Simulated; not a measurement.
Input (X2C-CCSD(T)/cc-pVTZ-DK):

Input:
```yaml
crystal:
  periodic: [false, false, false]
  atoms:
    - {symbol: C, position_ang: [0.00598162, -0.74638564, -0.79142779]}
    - {symbol: S, position_ang: [-0.00405660, 0.00755066, 0.86715118]}
    - {symbol: C, position_ang: [0.00148343, 0.73249072, -0.80432606]}
    - {symbol: H, position_ang: [-0.90354333, -1.26373096, -1.06830194]}
    - {symbol: H, position_ang: [0.92121449, -1.25810671, -1.05981456]}
    - {symbol: H, position_ang: [0.91360094, 1.24501043, -1.08164591]}
    - {symbol: H, position_ang: [-0.91115687, 1.23938617, -1.09013329]}
basis:
  gaussian:
    orbitals: cc-pVTZ-DK
magnetization: {spin_polarized: false}
correlation: {method: ccsd_t, electrons: outside_noble_gas}
```

Output:

```
Functional definition: HF
integrals: 0.35 GiB planned
847 factors; integrals over basis functions are off by at most 9.3e-4 eV
mean field: 0.42 GiB planned
mean field evaluation 1: about -12971.0261 eV, gradient 2.0e1 eV
mean field evaluation 2: about -12971.0293 eV, gradient 2.0e1 eV
mean field evaluation 4: about -12972.2005 eV, gradient 3.3e0 eV
mean field evaluation 8: about -12972.2308 eV, gradient 1.3e-4 eV
mean field evaluation 16: about -12972.2298 eV, gradient 4.5e-1 eV
mean field -12972.23078755 eV, -476.7206885486 hartree, gradient 4.9e-6 eV, S^2 0.000000; 0 other end points of the search recorded, 0 dependent functions left out
7 core orbitals not correlated
reference -12972.23078755 eV, -476.7206885486 hartree; 9, 9 occupied and 134, 134 virtual orbitals, 847 factors
second order -14.03723902 eV of doubles, -0.00000000 eV of singles
coupled cluster: 0.59 GiB planned
cycle   1  -14.41694514 eV  change   -3.8e-1 eV  update   7.9e-2
cycle   2  -14.79020010 eV  change   -3.7e-1 eV  update   2.3e-2
cycle   3  -14.85228710 eV  change   -6.2e-2 eV  update   9.3e-3
cycle   4  -14.84979503 eV  change    2.5e-3 eV  update   2.1e-3
cycle   5  -14.85048433 eV  change   -6.9e-4 eV  update   7.6e-4
cycle   6  -14.85055297 eV  change   -6.9e-5 eV  update   1.7e-4
cycle   7  -14.85051889 eV  change    3.4e-5 eV  update   5.6e-5
cycle   8  -14.85053240 eV  change   -1.4e-5 eV  update   1.6e-5
perturbative correction -0.69360023 eV, -0.0254893384 hartree
Total energy: -12987.77492018 eV, -477.2919248866 hartree
Relativity: scalar
```
